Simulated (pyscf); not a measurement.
H₂C=N–CH₃ (SMILES C=NC) + H₂ (SMILES [H][H]) → H₂C=N–CH₃ (SMILES C=NC) + H₂ (SMILES [H][H]) (concerted two-bond exchange through a six-membered ring: H₂ gives one H to the CH₂ carbon and takes one from the CH₃ carbon, so that the C=N double bond changes sides; singlet surface; C–H, H–H broken, C–H, H–H formed). Structures and frequencies: ωB97X-D3(BJ)/def2-SVP in PySCF. Energies in kcal/mol from the separated reactants.

| level | barrier | reaction energy |
|---|---|---|
| ωB97X-D3(BJ)/def2-TZVP | 49.3 | 0.0 |
| PBE/def2-TZVP | ? | 0.0 |
| r²SCAN/def2-TZVP | ? | 0.0 |
| B3LYP-D3(BJ)/def2-TZVP | 45.7 | 0.0 |
| M06-2X/def2-TZVP | 50.0 | 0.0 |
| HF/def2-TZVP | 74.3 | 0.0 |

Problem. Complete the blanks.

Solution. 
- PBE/def2-TZVP, barrier: 37.1
- r²SCAN/def2-TZVP, barrier: 39.3

The functionals in the table span 12.9 kcal/mol in this barrier, from PBE to M06-2X. H₂C=N–CH₃ lies 9.1 kcal/mol over its isomer H₃C–CH=NH (electronic energy, ωB97M-D3(BJ)/def2-TZVP). This is the saddle that the search found; another between the same sides may lie lower.
